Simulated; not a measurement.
The volume per atom in a series of structures.

Cell A: Re (hcp, P6₃/mmc), 2 atoms in the cell; spin state with PBE: run without spin, k-point mesh 24×24×14 on the run's own vectors.
```
Re
1.0
    2.77651     0.00000     0.00000
   -1.38825     2.40453     0.00000
    0.00000     0.00000     4.48067
Re
2
Cartesian
  0.00000   1.60302   3.36050
  1.38825   0.80151   1.12017
```

Cell B: Re (diamond, Fd-3m), 2 atoms in the cell; this is a structure built by hand that this text hasn't matched to a measured one; spin state with PBE: run without spin, k-point mesh 18×18×18 on the run's own vectors.
```xyz
2
Lattice="0.0000 2.8260 2.8260 2.8260 0.0000 2.8260 2.8260 2.8260 0.0000" Properties=species:S:1:pos:R:3 pbc="T T T"
Re     0.0000     0.0000     0.0000
Re     1.4130     1.4130     1.4130
```

Plane-wave PAW calculations with the program, its default PAW set. Each column's cells are at rest at that level. Cells are local rest points, mostly with their start's symmetry. The meshes named are those of the closing points.

Values (Å³):

| cell | PBE | r2SCAN (own geometry) |
|---|---|---|
| A | 14.96 | 14.70 |
| B | 22.57 | 22.14 |

With PBE the value of B exceeds that of A by 7.61 Å³. With r2SCAN (own geometry) the value of B exceeds that of A by 7.44 Å³.
